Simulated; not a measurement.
CH3O, SMILES `C[O+]` (charge 1, multiplicity 3).

Z-matrix (Å, degrees):
```
C
O 1 1.2934
H 1 1.1288 2 109.95
H 1 1.1288 3 108.99 2 120.58
H 1 1.1288 3 108.99 4 118.85
```
Charge +1, spin multiplicity 3.

Frozen-core energies in cc-pVDZ from the program at a geometry from B3LYP-D3(BJ)/def2-TZVP; the HF reference has <S^2> = 2.03 and the T1 diagnostic is 0.035.

| level | energy (Ha) |
|---|---|
| HF | -114.07369 |
| MP2 | -114.33350 |
| CCSD | -114.37089 |
| CCSD(T) | -114.37890 |

Question: Estimate the energies of CCSDT and CCSDT(Q), and give each level's difference from CCSDT(Q).

Answer: 
| level | energy (Ha) | difference from CCSDT(Q) (mHa) |
|---|---|---|
| MP2 | -114.33350 | 46.96 |
| CCSD | -114.37089 | 9.57 |
| CCSD(T) | -114.37890 | 1.56 |
| CCSDT | -114.37989 | 0.57 |
| CCSDT(Q) | -114.38046 | 0.00 |
